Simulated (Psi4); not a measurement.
# CCSD/aug-cc-pVDZ run of SOF2 (thionyl fluoride), part 2 of 2

Psi4 1.11. The steps go on from the part before.

## Step 3: The triplet, same level

run_ase.py reads:

```python
import numpy as np
from ase.calculators.psi4 import Psi4
from ase import Atoms

atoms = Atoms(['O', 'S', 'F', 'F'], positions=[
    [0.932400, 0.066600, -1.017800],
    [-0.151300, -0.426200, -0.245700],
    [-1.124400, 0.804200, 0.000400],
    [0.343300, -0.444600, 1.263100],
])
calc = Psi4(atoms=atoms, method='ccsd', basis='aug-cc-pVDZ', memory='1600MB', num_threads=1, charge=0, multiplicity=3, label='f2os', reference='uhf')
calc.psi4.set_options({'puream': True, 'e_convergence': 1e-09, 'd_convergence': 1e-08, 'scf_type': 'pk', 'num_frozen_docc': 8, 'maxiter': 200})
atoms.calc = calc

print(f'energy: {atoms.get_potential_energy():.6f} eV')
```

On the command line:

```bash
$ python run_ase.py
```

f2os.dat:

```text
=> Loading Basis Set <=

    Name: AUG-CC-PVDZ
    Role: ORBITAL
    Keyword: BASIS

         ---------------------------------------------------------
                                   SCF
                              UHF Reference
                        1 Threads,   1525 MiB Core
         ---------------------------------------------------------

  ==> Geometry <==

    Molecular point group: c1
    Full point group: C1

    Geometry (in Angstrom), charge = 0, multiplicity = 3:

       Center              X                  Y                   Z               Mass
    ------------   -----------------  -----------------  -----------------  -----------------
         O            0.987811337382     0.133249103097    -1.016279829844    15.994914619570
         S           -0.095888662618    -0.359550896903    -0.244179829844    31.972071174400
         F           -1.068988662618     0.870849103097     0.001920170156    18.998403162730
         F            0.398711337382    -0.377950896903     1.264620170156    18.998403162730

  Running in c1 symmetry.

  Rotational constants: A =      0.28509  B =      0.27837  C =      0.16483 [cm^-1]
  Rotational constants: A =   8546.79326  B =   8345.33365  C =   4941.51750 [MHz]
  Nuclear repulsion =  193.929517133174812

  Charge       = 0
  Multiplicity = 3
  Electrons    = 42
  Nalpha       = 22
  Nbeta        = 20

  ==> Algorithm <==

  SCF Algorithm Type is PK.
  DIIS enabled.
  MOM disabled.
  Fractional occupation disabled.
  Guess Type is SAD.
  Energy threshold   = 1.00e-09
  Density threshold  = 1.00e-08
  Integral threshold = 1.00e-12

  ==> Primary Basis <==

  Basis Set: AUG-CC-PVDZ
    Blend: AUG-CC-PVDZ
    Number of shells: 38
    Number of basis functions: 96
    Number of Cartesian functions: 104
    Spherical Harmonics?: true
    Max angular momentum: 2

  ==> Integral Setup <==

  Using in-core PK algorithm.
   Calculation information:
      Number of atoms:                   4
      Number of AO shells:              38
      Number of primitives:            128
      Number of atomic orbitals:       104
      Number of basis functions:        96

      Integral cutoff                 1.00e-12
      Number of threads:                 1

  Performing in-core PK
  Using 21682992 doubles for integral storage.
  We computed 274266 shell quartets total.
  Whereas there are 274911 unique shell quartets.

  ==> DiskJK: Disk-Based J/K Matrices <==

    J tasked:                  Yes
    K tasked:                  Yes
    wK tasked:                  No
    Memory [MiB]:             1144
    Schwarz Cutoff:          1E-12

  Minimum eigenvalue in the overlap matrix is 2.0790996419E-03.
  Reciprocal condition number of the overlap matrix is 3.4396388936E-04.
    Using symmetric orthogonalization.

  ==> Pre-Iterations <==

  SCF Guess: Superposition of Atomic Densities via on-the-fly atomic UHF (no occupation information).

   -------------------------
    Irrep   Nso     Nmo
   -------------------------
     A         96      96
   -------------------------
    Total      96      96
   -------------------------

  ==> Iterations <==

                        Total Energy        Delta E     RMS |[F,P]|

   @UHF iter SAD:  -671.04286435913411   -6.71043e+02   0.00000e+00
   @UHF iter   1:  -670.86362856883557    1.79236e-01   6.31762e-03 ADIIS/DIIS
   @UHF iter   2:  -670.95602033587068   -9.23918e-02   4.78810e-03 ADIIS/DIIS
   @UHF iter   3:  -671.03414479777302   -7.81245e-02   7.30541e-04 ADIIS/DIIS
   @UHF iter   4:  -671.03863504235289   -4.49024e-03   4.21302e-04 ADIIS/DIIS
   @UHF iter   5:  -671.04042797182433   -1.79293e-03   2.24366e-04 ADIIS/DIIS
   @UHF iter   6:  -671.04163277956980   -1.20481e-03   1.92150e-04 ADIIS/DIIS
   @UHF iter   7:  -671.04305795011032   -1.42517e-03   1.58869e-04 ADIIS/DIIS
   @UHF iter   8:  -671.04508390952844   -2.02596e-03   1.12506e-04 ADIIS/DIIS
   @UHF iter   9:  -671.04653973534494   -1.45583e-03   6.23050e-05 DIIS
   @UHF iter  10:  -671.04686330140669   -3.23566e-04   3.99134e-05 DIIS
   @UHF iter  11:  -671.04693586197391   -7.25606e-05   5.85348e-05 DIIS
   @UHF iter  12:  -671.04697248007483   -3.66181e-05   1.31479e-05 DIIS
   @UHF iter  13:  -671.04698250610545   -1.00260e-05   9.11586e-06 DIIS
   @UHF iter  14:  -671.04698436399053   -1.85789e-06   2.71313e-06 DIIS
   @UHF iter  15:  -671.04698449811895   -1.34128e-07   2.06844e-06 DIIS
   @UHF iter  16:  -671.04698456649612   -6.83772e-08   3.60903e-07 DIIS
   @UHF iter  17:  -671.04698456853305   -2.03693e-09   2.51904e-07 DIIS
   @UHF iter  18:  -671.04698456918197   -6.48924e-10   1.17620e-07 DIIS
   @UHF iter  19:  -671.04698456941367   -2.31694e-10   1.63611e-08 DIIS
   @UHF iter  20:  -671.04698456941810   -4.43379e-12   7.23840e-09 DIIS
  Energy and wave function converged.

  ==> Post-Iterations <==

   @Spin Contamination Metric:   5.701345538E-02
   @S^2 Expected:                2.000000000E+00
   @S^2 Observed:                2.057013455E+00
   @S   Expected:                1.000000000E+00
   @S   Observed:                1.000000000E+00

    Orbital Energies [Eh]
    ---------------------

    Alpha Occupied:

       1A    -92.217225     2A    -26.370041     3A    -26.370012
       4A    -20.717117     5A     -9.197950     6A     -6.887927
       7A     -6.882047     8A     -6.872670     9A     -1.728548
      10A     -1.667461    11A     -1.561437    12A     -1.025584
      13A     -0.860739    14A     -0.831349    15A     -0.802085
      16A     -0.753009    17A     -0.729401    18A     -0.684362
      19A     -0.679458    20A     -0.667348    21A     -0.590937
      22A     -0.275729

    Alpha Virtual:

      23A      0.075310    24A      0.083081    25A      0.091245
      26A      0.103037    27A      0.169297    28A      0.201725
      29A      0.215165    30A      0.226299    31A      0.230066
[... 21 lines of this table left out ...]
      95A      5.039497    96A      5.156118

    Beta Occupied:

       1A    -92.208628     2A    -26.356671     3A    -26.356638
       4A    -20.679704     5A     -9.187261     6A     -6.875623
       7A     -6.869013     8A     -6.856333     9A     -1.687945
      10A     -1.625556    11A     -1.455077    12A     -0.944897
      13A     -0.774957    14A     -0.769994    15A     -0.757155
      16A     -0.697478    17A     -0.689109    18A     -0.665239
      19A     -0.591116    20A     -0.532998

    Beta Virtual:

      21A     -0.066888    22A      0.082333    23A      0.087433
      24A      0.089448    25A      0.104342    26A      0.198154
      27A      0.199999    28A      0.211140    29A      0.232922
[... 21 lines of this table left out ...]
      93A      5.013579    94A      5.013716    95A      5.060787
      96A      5.171103

    Final Occupation by Irrep:
              A
    DOCC [    20 ]
    SOCC [     2 ]
    NA   [    22 ]
    NB   [    20 ]

  @UHF Final Energy:  -671.04698456941810

   => Energetics <=

    Nuclear Repulsion Energy =            193.9295171331748122
    One-Electron Energy =               -1314.9991728492473158
    Two-Electron Energy =                 450.0226711466544884
    Total Energy =                       -671.0469845694179867

  UHF NO Occupations:
  HONO-2 :   20  A 1.9774421
  HONO-1 :   21  A 1.0000000
  HONO-0 :   22  A 1.0000000
  LUNO+0 :   23  A 0.0225579
  LUNO+1 :   24  A 0.0019313
  LUNO+2 :   25  A 0.0014176
  LUNO+3 :   26  A 0.0012334

Computation Completed

Properties will be evaluated at   0.000000,   0.000000,   0.000000 [a0]

Properties computed using the SCF density matrix

 Multipole Moments:

 ------------------------------------------------------------------------------------
     Multipole            Electronic (a.u.)      Nuclear  (a.u.)        Total (a.u.)
 ------------------------------------------------------------------------------------

 L = 1.  Multiply by 2.5417464519 to convert [e a0] to [Debye]
 Dipole X            :         -0.6970678            0.6345250           -0.0625428
 Dipole Y            :          0.2633413           -0.4738255           -0.2104842
 Dipole Z            :          1.0705997           -1.2061231           -0.1355234
 Magnitude           :                                                    0.2580345

 ------------------------------------------------------------------------------------

	total time  =          4 seconds =       0.07 minutes
 MINTS: Wrapper to libmints.

   Calculation information:
      Number of threads:                 1
      Number of atoms:                   4
      Number of AO shells:              38
      Number of SO shells:              38
      Number of primitives:            128
      Number of atomic orbitals:       104
      Number of basis functions:        96

      Number of irreps:                  1
      Integral cutoff                 1.00e-12
      Number of functions per irrep: [  96 ]

 OEINTS: Overlap, kinetic, potential, dipole, and quadrupole integrals
         stored in file 35.

      Computing two-electron integrals...done
      Computed 10662835 non-zero two-electron integrals.
        Stored in file 33.

	Wfn Parameters:
	--------------------
	Wavefunction         = CCSD
	Number of irreps     = 1
	Number of MOs        = 96
	Number of active MOs = 88
	AO-Basis             = NONE
	Semicanonical        = false
	Reference            = UHF
	Print Level          = 1

	IRREP	# MOs	# FZDC	# DOCC	# SOCC	# VIRT	# FZVR
	-----	-----	------	------	------	------	------
	 A	   96	    8	    12	    2	    74	    0
	Transforming integrals...
	IWL integrals will be deleted.
	(OO|OO)...
	Presorting SO-basis two-electron integrals.
	Sorting File: SO Ints (nn|nn) nbuckets = 1
	Constructing frozen core operators
	Starting AA/AB first half-transformation.
	Sorting AA/AB half-transformed integrals.
	Starting BB first half-transformation.
	Sorting BB half-transformed integrals.
	First half integral transformation complete.
	Starting AA second half-transformation.
	Starting AB second half-transformation.
	Starting BB second half-transformation.
	Two-electron integral transformation complete.
	(OO|OV)...
	Starting AA second half-transformation.
	Starting AB second half-transformation.
	Starting BB second half-transformation.
	Two-electron integral transformation complete.
	(OO|VV)...
	Starting AA second half-transformation.
	Starting AB second half-transformation.
	Starting BB second half-transformation.
	Two-electron integral transformation complete.
	(OV|OO)...
	Starting AA/AB first half-transformation.
	Sorting AA/AB half-transformed integrals.
	Starting BB first half-transformation.
	Sorting BB half-transformed integrals.
	First half integral transformation complete.
	Starting AA second half-transformation.
	Starting AB second half-transformation.
	Starting BB second half-transformation.
	Two-electron integral transformation complete.
	(OV|OV)...
	Starting AA second half-transformation.
	Starting AB second half-transformation.
	Starting BB second half-transformation.
	Two-electron integral transformation complete.
	(OV|VV)...
	Starting AA second half-transformation.
	Starting AB second half-transformation.
	Starting BB second half-transformation.
	Two-electron integral transformation complete.
	(VV|OO)...
	Starting AA/AB first half-transformation.
	Sorting AA/AB half-transformed integrals.
	Starting BB first half-transformation.
	Sorting BB half-transformed integrals.
	First half integral transformation complete.
	Starting AA second half-transformation.
	Starting AB second half-transformation.
	Starting BB second half-transformation.
	Two-electron integral transformation complete.
	(VV|OV)...
	Starting AA second half-transformation.
	Starting AB second half-transformation.
	Starting BB second half-transformation.
	Two-electron integral transformation complete.
	(VV|VV)...
	Starting AA second half-transformation.
	Starting AB second half-transformation.
	Starting BB second half-transformation.
	Two-electron integral transformation complete.
	Frozen core energy     =   -720.42487037780984

	Size of irrep 0 of <AB|CD> integrals:      7.295 (MW) /     58.363 (MB)
	Total:                                     7.295 (MW) /     58.363 (MB)

	Size of irrep 0 of <ab|cd> integrals:      8.123 (MW) /     64.980 (MB)
	Total:                                     8.123 (MW) /     64.980 (MB)

	Size of irrep 0 of <Ab|Cd> integrals:     31.629 (MW) /    253.035 (MB)
	Total:                                    31.629 (MW) /    253.035 (MB)

	Size of irrep 0 of <IA|BC> integrals:      5.673 (MW) /     45.385 (MB)
	Total:                                     5.673 (MW) /     45.385 (MB)

	Size of irrep 0 of <ia|bc> integrals:      5.268 (MW) /     42.142 (MB)
	Total:                                     5.268 (MW) /     42.142 (MB)

	Size of irrep 0 of <Ia|Bc> integrals:      5.984 (MW) /     47.871 (MB)
	Total:                                     5.984 (MW) /     47.871 (MB)

	Size of irrep 0 of <iA|bC> integrals:      4.994 (MW) /     39.953 (MB)
	Total:                                     4.994 (MW) /     39.953 (MB)

	Size of irrep 0 of tIjAb amplitudes:       0.945 (MW) /      7.559 (MB)
	Total:                                     0.945 (MW) /      7.559 (MB)

	Nuclear Rep. energy          =    193.92951713317481
	SCF energy                   =   -671.04698456941810
	One-electron energy          =   -265.05429524636781
	Two-electron (AA) energy     =     31.00693690699890
	Two-electron (BB) energy     =     22.70613848137458
	Two-electron (AB) energy     =     66.78958853321032
	Two-electron energy          =    120.50266392158379
	Reference energy             =   -671.04698456941901

	total time  =         12 seconds =       0.20 minutes
            **************************
            *                        *
            *        CCENERGY        *
            *                        *
            **************************

    Nuclear Rep. energy (wfn)     =  193.929517133174812
    SCF energy          (wfn)     = -671.046984569418100
    Reference energy    (file100) = -671.046984569419010

    Input parameters:
    -----------------
    Wave function   =     CCSD
    Reference wfn   =     UHF
    Brueckner       =     No
    Memory (Mbytes) =     1600.0
    Maxiter         =    200
    R_Convergence   =     1.0e-07
    E_Convergence   =     1.0e-09
    Restart         =     Yes
    DIIS            =     Yes
    AO Basis        =     NONE
    ABCD            =     NEW
    Cache Level     =     2
    Cache Type      =     LRU
    Print Level     =     1
    Num. of threads =     1
    # Amps to Print =     10
    Print MP2 Amps? =     No
    Analyze T2 Amps =     No
    Print Pair Ener =     No
    Local CC        =     No
    SCS-MP2         =     False
    SCSN-MP2        =     False
    SCS-CCSD        =     False

MP2 correlation energy -0.7226012497462246
                Solving CC Amplitude Equations
                ------------------------------
  Iter             Energy              RMS        T1Diag      D1Diag    New D1Diag    D2Diag
  ----     ---------------------    ---------   ----------  ----------  ----------   --------
     0        -0.722601249746225    0.000e+00    0.000000    0.000000    0.000000    0.000000
     1        -0.714939455574538    1.349e-01    0.023354    0.000000    0.000000    0.000000
     2        -0.737292244943112    4.696e-02    0.025748    0.000000    0.000000    0.000000
[... 20 lines of this table left out ...]
    23        -0.746947582828202    8.659e-08    0.053951    0.000000    0.000000    0.000000

    Iterations converged.

    Largest TIA Amplitudes:
              5   4         0.0417532983
              9   4        -0.0309809372
              9   0         0.0280593115
             13   3        -0.0231188212
              5   0        -0.0188521913
              8  19        -0.0185671193
              6   9         0.0182424600
              7  20        -0.0182308185
              5  11        -0.0163900989
              7   9        -0.0160638323

    Largest Tia Amplitudes:
             11   0         0.2092414807
             11  10        -0.0548447376
             11   4        -0.0429447340
             11  22         0.0323923704
             10   6        -0.0314679548
             11  15        -0.0284507412
             10   9        -0.0259377787
             11  12         0.0225336306
             10   2        -0.0220928089
              4   6        -0.0202250539

    Largest TIJAB Amplitudes:
     13  12  21   4         0.0086918262
     12   9   9   4         0.0073712590
     13  12  19   9         0.0072563372
     13  12  32  28         0.0063753047
     12   9  11   4         0.0057802487
     13  12  19   4         0.0056940807
     13  12  17   4         0.0056727666
     13  12  19  18         0.0055965083
     13  12  19  15        -0.0054070423
     13   6  19  15        -0.0053547152

    Largest Tijab Amplitudes:
     11  10   9   0         0.0230382545
     11  10   6   0         0.0218974523
     11  10  21   0         0.0191222669
     11   8  17   0         0.0169441524
     11  10   2   0         0.0151632887
     11   5  17   0         0.0148815809
     11   8  11   0        -0.0120153892
     11   8  12   0        -0.0118561783
     11   4   6   0         0.0113329857
     11   8  15   0         0.0110090097

    Largest TIjAb Amplitudes:
     13  11  19   0        -0.0345236649
     12  11   4   0         0.0307735460
      5  11   4   0         0.0229273980
     12  11  20   0        -0.0226333956
     12  11   0   0        -0.0200285443
      9  11   9   0         0.0199662694
      9  11   4   0        -0.0194894880
     12  11   6   0        -0.0165197605
     13  11  21   0        -0.0162403619
      9  11  11   0         0.0161269112

    SCF energy       (wfn)                    = -671.046984569418100
    Reference energy (file100)                = -671.046984569419010

    Opposite-spin MP2 correlation energy      =   -0.519458174322681
    Same-spin MP2 correlation energy          =   -0.203143075423544
    Singles MP2 correlation energy            =   -0.000000000000000
    MP2 correlation energy                    =   -0.722601249746225
      * MP2 total energy                      = -671.769585819165286

    Opposite-spin CCSD correlation energy     =   -0.561098038218130
    Same-spin CCSD correlation energy         =   -0.185849544610072
    Singles CCSD correlation energy           =    0.000000000000000
    CCSD correlation energy                   =   -0.746947582828202
      * CCSD total energy                     = -671.793932152247180
```

On the terminal:

```text
energy: -18280.444017 eV
```

Wall time 1.7 min (1 thread of INTEL XEON PLATINUM 8581C at 2.10GHz (Emerald Rapids), shared host); peak memory 0.77 GiB.

## Step 4: Summary of results

This closing draws on all 2 parts.

At CCSD/aug-cc-pVDZ, 8 core orbitals frozen:

| quantity | value |
| --- | --- |
| singlet: total energy | -672.00566 Eh |
| singlet: HOMO energy (Hartree–Fock orbitals) | -13.56 eV |
| singlet: LUMO energy (Hartree–Fock orbitals) | 1.82 eV |
| singlet: HOMO–LUMO gap (Hartree–Fock orbitals) | 15.37 eV |
| singlet: correlation energy (8 core orbitals frozen) | -767.5 mEh |
| singlet: T1 diagnostic | 0.019 |
| triplet: total energy | -671.79393 Eh |
| triplet: HOMO energy (Hartree–Fock orbitals) (highest over α and β) | -7.50 eV |
| triplet: LUMO energy (Hartree–Fock orbitals) (lowest over α and β) | -1.82 eV |
| triplet: correlation energy (8 core orbitals frozen) | -746.9 mEh |
| triplet: ⟨S²⟩ of the reference determinant | 2.057 |
| triplet: T1 diagnostic | 0.054 |
| vertical energy of the triplet above the singlet | 5.761 eV |

**Reading.** At this shape the triplet lies 5.76 eV (556 kJ/mol) above the singlet. The T1 diagnostic (triplet) of 0.054 is above the customary mark for such species, so a single reference may not serve.
